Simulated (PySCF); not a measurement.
Isomers of C6H5Cl. Method used: TDDFT PBE0/def2-SVPD, vertical, gas phase, core orbitals frozen in the response in PySCF 2.14.0, density-fitted response routines. Geometries: GFN2-xTB; one conformer of each isolated species. Triplets are in the Tamm–Dancoff approximation.

Question: Rank by computed HOMO energy, lowest first.
A. `C=C1C=C/C1=C\Cl`
B. `C=C=C=C/C=C\Cl`
C. `Clc1ccccc1`
D. `ClC1=C[C@@H]2C=C[C@H]12`
E. `C#CC#CCCCl`

Answer: E (-7.47 eV), C (-7.23 eV), D (-7.00 eV), A (-6.84 eV), B (-6.51 eV).

```tsv
SMILES	HOMO (eV)	first f ≥ 0.01 (nm)	gap (eV)	T1 (eV)	S1 (eV)	S1 mainly
C#CC#CCCCl	-7.47	183	6.54	3.80	4.72	H→L (81%)
Clc1ccccc1	-7.23	208	6.62	4.05	5.34	H→L (68%)
ClC1=C[C@@H]2C=C[C@H]12	-7.00	217	6.33	3.75	5.22	H→L (96%)
C=C1C=C/C1=C\Cl	-6.84	266	5.54	2.98	4.66	H→L (68%)
C=C=C=C/C=C\Cl	-6.51	290	4.26	2.04	3.84	H-1→L (99%)
```

H and L stand for HOMO and LUMO.

- `C#CC#CCCCl`: Löwdin shares by element: HOMO carbon 89% or more; LUMO carbon 72% or more (atoms not listed hold the other 28%).
- `Clc1ccccc1`: Löwdin shares by element: HOMO carbon 47% or more, chlorine 25% (atoms not listed hold the other 28%); LUMO (one of a set within 0.03 eV) carbon 74% or more (atoms not listed hold the other 26%).
- `ClC1=C[C@@H]2C=C[C@H]12`: Löwdin shares by element: HOMO carbon 61% or more, chlorine 18% (atoms not listed hold the other 21%); LUMO carbon 67% or more (atoms not listed hold the other 33%).
- `C=C1C=C/C1=C\Cl`: Löwdin shares by element: HOMO carbon 59% or more, chlorine 18% (atoms not listed hold the other 23%); LUMO carbon 74% or more (atoms not listed hold the other 26%).
- `C=C=C=C/C=C\Cl`: Löwdin shares by element: HOMO carbon 63% or more (atoms not listed hold the other 37%); LUMO carbon 66% or more (atoms not listed hold the other 34%).

Time and hardware: 5 timed runs behind this (TDDFT PBE0/def2-SVPD; inputs of 12 atoms) took 16 to 28 s of wall time each (median 22 s), on one thread of various AMD EPYC and Arm Neoverse processors (where recorded). Some hosts were shared, so the times are rough.
